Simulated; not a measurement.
**HO (charge -1): search for lower mean-field states, by script**

Aim: a search for lower mean-field states, for HO (charge -1), run from a script.

Computed with an electronic-structure code through its Python package. Level of theory: PBE/def2-SVP.

## 1. The system

Bond lengths: H1–O2 1.020 Å.

No structure file is read: the coordinates are typed or built in the script.

## 2. The script

Input file run_states.py:

```python
"""Restricted and unrestricted solutions of HO(-), stretched and not."""

import dft as az
import numpy as np

system = (
    az.Crystal.molecule()
    .atom("H", [0.0, 0.0, 0.0])
    .atom("O", [0.0, 0.0, 1.02])
)
symbols = [site.symbol for site in system.cartesian_sites]

start = np.array([site.position_ang for site in system.cartesian_sites])
for factor in [1.0, 1.3]:
    xyz = (start - start.mean(axis=0)) * factor
    scaled = az.Crystal.molecule()
    for symbol, place in zip(symbols, xyz):
        scaled = scaled.atom(symbol, place.tolist())
    base = scaled.calculation().basis(gaussian="def2-SVP").functional("pbe").charge(-1).spin("collinear")
    for search in ("off", "standard"):
        try:
            data = base.scf(lower_state_search=search).run().report
        except az.DftError as error:
            print(f"x{factor} search {search}: {type(error).__name__}")
            continue
        state = data["mean_field"]["state"]
        print(f"all distances x{factor}, search {search:8s} E = {data['free_energy_ev']:.5f} eV  <S^2> = {abs(state['spin_squared']):.3f}  other states met: {len(data['mean_field']['others'])}")
```

## 3. The run

On the command line:

```bash
$ python run_states.py
```

The program printed:

```text
all distances x1.0, search off      E = -2056.49627 eV  <S^2> = 0.000  other states met: 0
all distances x1.0, search standard E = -2056.49627 eV  <S^2> = 0.000  other states met: 0
all distances x1.3, search off      E = -2055.47816 eV  <S^2> = 0.000  other states met: 0
all distances x1.3, search standard E = -2055.47816 eV  <S^2> = 0.000  other states met: 1
```

Wall time 1.2 s (1 thread of Arm Neoverse V1, shared host); peak memory 0.14 GiB.

## 4. What each run gave

One row for each of the 4 runs:

```
run    search  energy from run 1 (eV)  SCF cycles  CPU time (s)
  1       off                  0.0000          13          0.12
  2  standard                  0.0000          12          0.18
  3       off                  1.0181          16          0.14
  4  standard                  1.0181          17          0.21
```

## 5. Summary of results

| quantity | value |
| --- | --- |
| lower state found by the search | none |
| runs compared | 4 |

In words: The search finds no state below that of the single start. All 4 runs converged, in 12 to 17 cycles. Caveats:
- The count of other states can hold repeated and symmetry-equivalent ends of the search; scaling all distances is a test, and for more than two atoms no physical path.
- Anions want diffuse functions, which this basis lacks.
